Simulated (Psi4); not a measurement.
# B3LYP/6-31G(d) (spherical functions) run of HS− (hydrosulfide)

What is the energy change on altering one bond length of HS− (hydrosulfide) at B3LYP/6-31G* (spherical functions)? 

The calculation is run with Psi4 1.11.

### Step 1. The system as given

HS−: 2 atoms, total charge -1, spin state singlet. As SMILES, `[SH-]`. The shape is that of a PBE0-D4/def2-TZVPD optimisation.

Bond lengths: S1–H2 1.346 Å.

### Step 2. Energy and forces at B3LYP/6-31G(d) (spherical functions)

input.json

```json
{
 "schema_name": "qcschema_input",
 "schema_version": 1,
 "molecule": {
  "schema_name": "qcschema_molecule",
  "schema_version": 2,
  "symbols": ["S", "H"],
  "geometry": [1.0860256, -0.35507954, 0.55841407, -1.0860256, 0.35507954, -0.55841407],
  "molecular_charge": -1,
  "molecular_multiplicity": 1,
  "fix_symmetry": "c1",
  "fix_com": true,
  "fix_orientation": true
 },
 "driver": "gradient",
 "model": {
  "method": "b3lyp",
  "basis": "6-31G*"
 },
 "keywords": {
  "puream": true,
  "e_convergence": 1e-09,
  "d_convergence": 1e-08,
  "scf_type": "pk",
  "dft_radial_points": 99,
  "dft_spherical_points": 590,
  "scf_properties": ["WIBERG_LOWDIN_INDICES", "MAYER_INDICES", "MULLIKEN_CHARGES"]
 }
}
```

On the command line:

```console
$ psi4 --qcschema input.json -n 1 --memory 1600MB
```

stdout, cut to the lines that bear on the results:

```text
[...]
  Running in c1 symmetry.
[...]
  Nuclear repulsion =    6.290522560549968
[...]
  Multiplicity = 1
[...]
  Nalpha       = 9
  Nbeta        = 9
[...]
    Number of basis functions: 20
[...]
   @RKS iter   1:  -398.66622094009398   -1.63760e-01   2.06872e-02 ADIIS/DIIS
[...]
   @RKS iter   8:  -398.80314227829649   -1.30740e-12   3.03122e-09 DIIS
[...]
    Orbital Energies [Eh]
    ---------------------
    Doubly Occupied:
       1A    -88.535514     2A     -7.610253     3A     -5.575918
       4A     -5.567270     5A     -5.567270     6A     -0.389902
       7A     -0.095789     8A      0.047530     9A      0.047530
[...]
  @RKS Final Energy:  -398.80314227829649
   => Energetics <=
    Nuclear Repulsion Energy =              6.2905225605499684
    One-Electron Energy =                -568.6246884972965745
    Two-Electron Energy =                 184.7155288833799318
    DFT Exchange-Correlation Energy =     -21.1845052249298362
    Empirical Dispersion Energy =           0.0000000000000000
    VV10 Nonlocal Energy =                  0.0000000000000000
    Total Energy =                       -398.8031422782964910
[...]
 Multipole Moments:
 ------------------------------------------------------------------------------------
     Multipole            Electronic (a.u.)      Nuclear  (a.u.)        Total (a.u.)
 ------------------------------------------------------------------------------------
 L = 1.  Multiply by 2.5417464519 to convert [e a0] to [Debye]
 Dipole X            :        -17.5680961           16.2903840           -1.2777121
 Dipole Y            :          5.7439452           -5.3261931            0.4177521
 Dipole Z            :         -9.0331868            8.3762111           -0.6569757
 Magnitude           :                                                    1.4962226
[...]
  Mulliken Charges: (a.u.)
   Center  Symbol    Alpha    Beta     Spin     Total
       1     S     8.49027  8.49027  0.00000 -0.98055
       2     H     0.50973  0.50973  0.00000 -0.01945
   Total alpha =  9.00000, Total beta =  9.00000, Total charge = -1.00000
  Mayer Bond Indices:
[...]
  -Total Gradient:
     Atom            X                  Y                   Z
    ------   -----------------  -----------------  -----------------
       1       -0.006833354450     0.002234187072    -0.003513583171
       2        0.006833292039    -0.002234166666     0.003513551079
[...]
```

The result, in JSON:

```text
{
 "driver": "gradient",
 "model": {
  "method": "b3lyp",
  "basis": "6-31G*"
 },
 "success": true,
 "return_result": [-0.006833354450173967, 0.002234187072221089, -0.003513583170933289, 0.006833292038500777, -0.002234166665785964, 0.0035135510790128208],
 "properties": {
  "calcinfo_nbasis": 20,
  "calcinfo_nmo": 20,
  "calcinfo_nalpha": 9,
  "calcinfo_nbeta": 9,
  "calcinfo_natom": 2,
  "nuclear_repulsion_energy": 6.290522560549968,
  "return_energy": -398.8031422782965,
  "return_gradient": [-0.006833354450173967, 0.002234187072221089, -0.003513583170933289, 0.006833292038500777, -0.002234166665785964, 0.0035135510790128208],
  "scf_one_electron_energy": -568.6246884972966,
  "scf_two_electron_energy": 184.71552888337993,
  "scf_xc_energy": -21.184505224929836,
  "scf_dipole_moment": [-1.2777121301301158, 0.417752063504774, -0.6569757019303193],
  "scf_total_energy": -398.8031422782965,
  "scf_total_gradient": [-0.006833354450173967, 0.002234187072221089, -0.003513583170933289, 0.006833292038500777, -0.002234166665785964, 0.0035135510790128208],
  "scf_iterations": 8
 }
}
```

Wall time 2 s (1 thread of Intel Xeon 6975P-C (Granite Rapids), shared host); peak memory 0.27 GiB.

### Step 3. The distorted shape: a single-point energy at B3LYP/6-31G(d) (spherical functions)

job.py

```python
import psi4

psi4.set_memory('1600 MB')
psi4.set_num_threads(1)
psi4.core.set_output_file('psi4.out', False)

geom = psi4.geometry("""
-1 1
S      1.73771089    -0.56814994     0.89349842
H     -1.08602560     0.35507954    -0.55841407
units au
symmetry c1
no_reorient
no_com
""")

psi4.set_options({
    'basis': '6-31G*',
    'puream': True,
    'e_convergence': 1e-09,
    'd_convergence': 1e-08,
    'scf_type': 'pk',
    'dft_radial_points': 99,
    'dft_spherical_points': 590,
})

energy_value, wavefunction = psi4.energy('b3lyp', molecule=geom, return_wfn=True)
print(f'total energy {energy_value:.8f} hartree = {energy_value * 27.211386:.5f} eV')
for k, v in sorted(psi4.core.scalar_variables().items()):
    print(f'{k:45s} {v:18.10f}')
```

On the command line:

```console
$ python job.py
```

psi4.out, cut to the lines that bear on the results:

```text
[...]
  Running in c1 symmetry.
[...]
  Nuclear repulsion =    4.838743781412264
[...]
  Multiplicity = 1
[...]
  Nalpha       = 9
  Nbeta        = 9
[...]
    Number of basis functions: 20
[...]
   @RKS iter   1:  -398.59648794684011   -2.37548e-01   2.26233e-02 ADIIS/DIIS
[...]
   @RKS iter   8:  -398.76902840533489   -8.88463e-11   5.41363e-09 DIIS
[...]
    Orbital Energies [Eh]
    ---------------------
    Doubly Occupied:
       1A    -88.567911     2A     -7.636710     3A     -5.604580
       4A     -5.593208     5A     -5.593208     6A     -0.362038
       7A     -0.076924     8A      0.039082     9A      0.039082
[...]
  @RKS Final Energy:  -398.76902840533489
   => Energetics <=
    Nuclear Repulsion Energy =              4.8387437814122638
    One-Electron Energy =                -565.4828860401165684
    Two-Electron Energy =                 182.9875328184367618
    DFT Exchange-Correlation Energy =     -21.1124189650673770
    Empirical Dispersion Energy =           0.0000000000000000
    VV10 Nonlocal Energy =                  0.0000000000000000
    Total Energy =                       -398.7690284053348933
[...]
 Multipole Moments:
 ------------------------------------------------------------------------------------
     Multipole            Electronic (a.u.)      Nuclear  (a.u.)        Total (a.u.)
 ------------------------------------------------------------------------------------
 L = 1.  Multiply by 2.5417464519 to convert [e a0] to [Debye]
 Dipole X            :        -28.2748764           26.7173486           -1.5575278
 Dipole Y            :          9.2445580           -8.7353195            0.5092385
 Dipole Z            :        -14.5384123           13.7375607           -0.8008516
 Magnitude           :                                                    1.8238914
[...]
```

On the terminal:

```text
total energy -398.76902841 hartree = -10851.05796 eV
CURRENT ENERGY                                   -398.7690284053
CURRENT REFERENCE ENERGY                         -398.7690284053
DD SOLVATION ENERGY                                 0.0000000000
DFT FUNCTIONAL TOTAL ENERGY                      -398.7690284053
DFT TOTAL ENERGY                                 -398.7690284053
DFT VV10 ENERGY                                     0.0000000000
DFT XC ENERGY                                     -21.1124189651
GRID ELECTRONS ALPHA                                9.0000000012
GRID ELECTRONS BETA                                 9.0000000012
GRID ELECTRONS TOTAL                               18.0000000023
NUCLEAR REPULSION ENERGY                            4.8387437814
ONE-ELECTRON ENERGY                              -565.4828860401
PCM POLARIZATION ENERGY                             0.0000000000
PE ENERGY                                           0.0000000000
SCF ITERATION ENERGY                             -398.7690284053
SCF ITERATIONS                                      8.0000000000
SCF TOTAL ENERGY                                 -398.7690284053
TWO-ELECTRON ENERGY                               182.9875328184
XC GRID RADIAL POINTS                              99.0000000000
XC GRID SPHERICAL POINTS                          590.0000000000
XC GRID TOTAL POINTS                           109934.0000000000
```

Run time: 1.9 s. Hardware: 1 thread of Intel Xeon 6975P-C (Granite Rapids), shared host; peak memory 0.26 GiB.

### Step 4. Results

Level: B3LYP/6-31G* (spherical functions).

| quantity | value |
| --- | --- |
| first shape: total energy | -398.80314 Eh |
| first shape: HOMO energy | 1.29 eV |
| first shape: LUMO energy | 8.54 eV |
| first shape: HOMO–LUMO gap | 7.25 eV |
| first shape: largest force on an atom | 0.411 eV/Å |
| distorted shape: total energy | -398.76903 Eh |
| distorted shape: HOMO energy | 1.06 eV |
| distorted shape: LUMO energy | 5.66 eV |
| distorted shape: HOMO–LUMO gap | 4.60 eV |
| energy change with the S1–H2 bond stretched from 1.346 to 1.750 Å | 0.928 eV |

In words: With the S1–H2 bond stretched from 1.346 to 1.750 Å the energy rises by 0.93 eV (89.6 kJ/mol). The first shape isn't relaxed at this level, so the change isn't measured from a minimum. The largest force (first shape) is 0.41 eV/Å: the shape isn't a stationary point for this species at this level. The HOMO of this anion lies above zero, so its frontier levels hang on the basis. The HOMO (first shape) lies at positive energy, 1.29 eV: either the electron is unbound or self-interaction and a compact basis push the level up; values depend on the basis. The HOMO (distorted shape) lies at positive energy, 1.06 eV: either the electron is unbound or self-interaction and a compact basis push the level up; values depend on the basis.
